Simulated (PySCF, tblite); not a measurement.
# PH3S: protonation, part 2 of 2

tblite 0.8.0 and PySCF 2.14.0. Atoms count from 0. Earlier steps stand in the parts before.

## Step 16: Single point (PH3S): wavefunction

Geometry: PBE0-D3(BJ)/def2-SVP.

What the job is given:

```
{"job": {"kind": "sp", "xc": "MP2", "basis": "ma-def2-TZVP", "grid": 2}, "charge": 0, "multiplicity": 1}
P      0.025427    -0.001255    -0.008298
S      1.938362    -0.219106    -0.186813
H     -0.550128    -0.074720     1.294914
H     -0.563937     1.221497    -0.447117
H     -0.830000    -0.920315    -0.685504
```

With the program's defaults for keys left out, this is: wavefunction single point, frozen core, gas phase.

Output:

```text
final grid: 39792 points
cycle   1  E = -739.9682007798  dE =  1.302e-01  |g| = 4.202e-01  |ddm| = 1.559e+00
cycle   2  E = -740.0210427570  dE = -5.284e-02  |g| = 2.491e-01  |ddm| = 6.681e-01
cycle   3  E = -740.0393013844  dE = -1.826e-02  |g| = 3.834e-02  |ddm| = 2.554e-01
cycle   4  E = -740.0400983857  dE = -7.970e-04  |g| = 1.006e-02  |ddm| = 4.411e-02
cycle   5  E = -740.0401553257  dE = -5.694e-05  |g| = 1.737e-03  |ddm| = 1.401e-02
cycle   6  E = -740.0401572437  dE = -1.918e-06  |g| = 4.138e-04  |ddm| = 3.235e-03
cycle   7  E = -740.0401573278  dE = -8.413e-08  |g| = 1.305e-04  |ddm| = 5.935e-04
cycle   8  E = -740.0401573396  dE = -1.174e-08  |g| = 2.770e-05  |ddm| = 3.111e-04
cycle   9  E = -740.0401573404  dE = -7.919e-10  |g| = 8.505e-06  |ddm| = 9.731e-05
converged SCF energy = -740.0401573404
E(HF, exact integrals) = -740.0402032622
E(MP2) = -740.3664925696
```

Run time: 1.6 s. Hardware: 1 thread of Arm Neoverse V1, shared host.

## Step 17: Single point (PH4S+): wavefunction

Geometry: PBE0-D3(BJ)/def2-SVP.

What the job is given:

```
{"job": {"kind": "sp", "xc": "MP2", "basis": "ma-def2-TZVP", "grid": 2}, "charge": 1, "multiplicity": 1}
P      0.083207     0.026340    -0.046715
S      2.073029     0.337269    -0.438639
H     -0.221417    -0.201519     1.314811
H     -0.576058     1.212420    -0.428184
H     -0.505810    -1.032186    -0.775522
H      2.442904    -0.893802    -0.000226
```

With the program's defaults for keys left out, this is: wavefunction single point, frozen core, gas phase.

Output:

```text
final grid: 45160 points
cycle   1  E = -740.2840874939  dE =  3.527e-01  |g| = 4.378e-01  |ddm| = 1.624e+00
cycle   2  E = -740.3550672423  dE = -7.098e-02  |g| = 1.867e-01  |ddm| = 4.959e-01
cycle   3  E = -740.3648421318  dE = -9.775e-03  |g| = 4.253e-02  |ddm| = 1.699e-01
cycle   4  E = -740.3658078076  dE = -9.657e-04  |g| = 1.170e-02  |ddm| = 4.926e-02
cycle   5  E = -740.3658871514  dE = -7.934e-05  |g| = 3.076e-03  |ddm| = 1.250e-02
cycle   6  E = -740.3658936983  dE = -6.547e-06  |g| = 7.314e-04  |ddm| = 4.773e-03
cycle   7  E = -740.3658941008  dE = -4.025e-07  |g| = 1.678e-04  |ddm| = 1.404e-03
cycle   8  E = -740.3658941257  dE = -2.488e-08  |g| = 3.938e-05  |ddm| = 3.410e-04
cycle   9  E = -740.3658941268  dE = -1.143e-09  |g| = 1.140e-05  |ddm| = 7.460e-05
converged SCF energy = -740.3658941268
E(HF, exact integrals) = -740.3659453411
E(MP2) = -740.6800039570
```

It took 2 s on 1 thread of Arm Neoverse V1, shared host.

## Step 18: Protonation: MP2/ma-def2-TZVP

This step combines the energies above: geometries from PBE0-D3(BJ)/def2-SVP, zero-point and thermal terms from PBE0-D3(BJ)/def2-SVP.

What the job is given:

```
{"job": {"kind": "pa", "geom": {"xc": "PBE0", "basis": "def2-SVP", "d3": "d3bj", "grid": 1}, "hess": 1, "level": {"xc": "MP2", "basis": "ma-def2-TZVP"}}, "charge": 0, "multiplicity": 1}
P      0.025427    -0.001255    -0.008298
S      1.938362    -0.219106    -0.186813
H     -0.550128    -0.074720     1.294914
H     -0.563937     1.221497    -0.447117
H     -0.830000    -0.920315    -0.685504
```

Output (the driver's rows laid out field by field):

```text
protonation site by site, MP2/ma-def2-TZVP // PBE0-D3(BJ)/def2-SVP

row 1
  formula                 H4PS
  charge                  1
  multiplicity            1
  smiles                  [PH3+]S
  kept                    yes
  pieces                  1
  point_group             Cs
  atom                    1
  element                 S
  electronic              823.12
  enthalpy                805.25
  free_energy             779.31
  share_gas               1.0
```

Run time: 3.6 s. Hardware: 1 thread of Arm Neoverse V1, shared host.

Energy given off on adding a proton (kJ/mol, gas phase, 298 K for the thermal columns):

```tsv
site	product	electronic	enthalpy	free energy
S1	[PH3+]S	823.1	805.2	779.3
```

## Step 19: Single point (PH₃S): HF/ma-def2-TZVP

Geometry: PBE0-D3(BJ)/def2-SVP.

What the job is given:

```
{"job": {"kind": "sp", "xc": "HF", "basis": "ma-def2-TZVP", "grid": 2}, "charge": 0, "multiplicity": 1}
P      0.025427    -0.001255    -0.008298
S      1.938362    -0.219106    -0.186813
H     -0.550128    -0.074720     1.294914
H     -0.563937     1.221497    -0.447117
H     -0.830000    -0.920315    -0.685504
```

Output:

```text
final grid: 39792 points
cycle   1  E = -739.9682007798  dE =  1.302e-01  |g| = 4.202e-01  |ddm| = 1.559e+00
cycle   2  E = -740.0210427570  dE = -5.284e-02  |g| = 2.491e-01  |ddm| = 6.681e-01
cycle   3  E = -740.0393013844  dE = -1.826e-02  |g| = 3.834e-02  |ddm| = 2.554e-01
cycle   4  E = -740.0400983857  dE = -7.970e-04  |g| = 1.006e-02  |ddm| = 4.411e-02
cycle   5  E = -740.0401553257  dE = -5.694e-05  |g| = 1.737e-03  |ddm| = 1.401e-02
cycle   6  E = -740.0401572437  dE = -1.918e-06  |g| = 4.138e-04  |ddm| = 3.235e-03
cycle   7  E = -740.0401573278  dE = -8.413e-08  |g| = 1.305e-04  |ddm| = 5.935e-04
cycle   8  E = -740.0401573396  dE = -1.174e-08  |g| = 2.770e-05  |ddm| = 3.111e-04
cycle   9  E = -740.0401573404  dE = -7.919e-10  |g| = 8.505e-06  |ddm| = 9.731e-05
converged SCF energy = -740.0401573404
```

Wall time 0.35 s (1 thread of Arm Neoverse V1, shared host).

## Step 20: Single point (PH4S+): HF/ma-def2-TZVP

Geometry: PBE0-D3(BJ)/def2-SVP.

What the job is given:

```
{"job": {"kind": "sp", "xc": "HF", "basis": "ma-def2-TZVP", "grid": 2}, "charge": 1, "multiplicity": 1}
P      0.083207     0.026340    -0.046715
S      2.073029     0.337269    -0.438639
H     -0.221417    -0.201519     1.314811
H     -0.576058     1.212420    -0.428184
H     -0.505810    -1.032186    -0.775522
H      2.442904    -0.893802    -0.000226
```

Output:

```text
final grid: 45160 points
cycle   1  E = -740.2840874939  dE =  3.527e-01  |g| = 4.378e-01  |ddm| = 1.624e+00
cycle   2  E = -740.3550672423  dE = -7.098e-02  |g| = 1.867e-01  |ddm| = 4.959e-01
cycle   3  E = -740.3648421318  dE = -9.775e-03  |g| = 4.253e-02  |ddm| = 1.699e-01
cycle   4  E = -740.3658078076  dE = -9.657e-04  |g| = 1.170e-02  |ddm| = 4.926e-02
cycle   5  E = -740.3658871514  dE = -7.934e-05  |g| = 3.076e-03  |ddm| = 1.250e-02
cycle   6  E = -740.3658936983  dE = -6.547e-06  |g| = 7.314e-04  |ddm| = 4.773e-03
cycle   7  E = -740.3658941008  dE = -4.025e-07  |g| = 1.678e-04  |ddm| = 1.404e-03
cycle   8  E = -740.3658941257  dE = -2.488e-08  |g| = 3.938e-05  |ddm| = 3.410e-04
cycle   9  E = -740.3658941268  dE = -1.143e-09  |g| = 1.140e-05  |ddm| = 7.460e-05
converged SCF energy = -740.3658941268
```

It took 0.42 s on 1 thread of Arm Neoverse V1, shared host.

## Step 21: Protonation: HF/ma-def2-TZVP

This step combines the energies above: geometries from PBE0-D3(BJ)/def2-SVP, zero-point and thermal terms from PBE0-D3(BJ)/def2-SVP.

What the job is given:

```
{"job": {"kind": "pa", "geom": {"xc": "PBE0", "basis": "def2-SVP", "d3": "d3bj", "grid": 1}, "hess": 1, "level": {"xc": "HF", "basis": "ma-def2-TZVP"}}, "charge": 0, "multiplicity": 1}
P      0.025427    -0.001255    -0.008298
S      1.938362    -0.219106    -0.186813
H     -0.550128    -0.074720     1.294914
H     -0.563937     1.221497    -0.447117
H     -0.830000    -0.920315    -0.685504
```

Output (the driver's rows laid out field by field):

```text
protonation site by site, HF/ma-def2-TZVP // PBE0-D3(BJ)/def2-SVP

row 1
  formula                 H4PS
  charge                  1
  multiplicity            1
  smiles                  [PH3+]S
  kept                    yes
  pieces                  1
  point_group             Cs
  atom                    1
  element                 S
  electronic              855.22
  enthalpy                837.35
  free_energy             811.41
  share_gas               1.0
```

Run time: 0.84 s. Hardware: 1 thread of Arm Neoverse V1, shared host.

Energy given off on adding a proton (kJ/mol, gas phase, 298 K for the thermal columns):

```tsv
site	product	electronic	enthalpy	free energy
S1	[PH3+]S	855.2	837.4	811.4
```

## Step 22: Summary of results

What follows sums up all 2 parts.

| quantity | value |
| --- | --- |
| strongest single infrared mode (GFN2-xTB) | 1056 cm⁻¹, 356 km/mol |
| zero-point energy (GFN2-xTB) | 17.1 kcal/mol |
| point group | C3v |
| rotational constants (main isotopes) | 106.35, 7.31, 7.31 GHz |
| proton affinity (−ΔH), S1 (wB97X-D3(BJ)/def2-TZVP) | 832.9 kJ/mol |
| proton affinity (−ΔH), S1 (CCSD(T)/ma-def2-TZVP) | 818.5 kJ/mol |
| proton affinity (−ΔH), S1 (MP2/ma-def2-TZVP) | 805.2 kJ/mol |
| proton affinity (−ΔH), S1 (HF/ma-def2-TZVP) | 837.4 kJ/mol |

**Reading.** No mode is imaginary among the 9: a minimum at this level. GFN2-xTB is a fitted tight-binding method: band positions and strengths are rough. Its intensities can rank the bands wrongly. Relaxing lowered the energy by 0.043 eV in 3 steps; the close pair that moved most is P0–H3, from 1.394 to 1.427 Å (PBE0/def2-SVP). The proton affinity (−ΔH) at S1 is 832.9 kJ/mol at wB97X-D3(BJ)/def2-TZVP; zero-point and thermal terms move it by -17.9 kJ/mol from the electronic value.
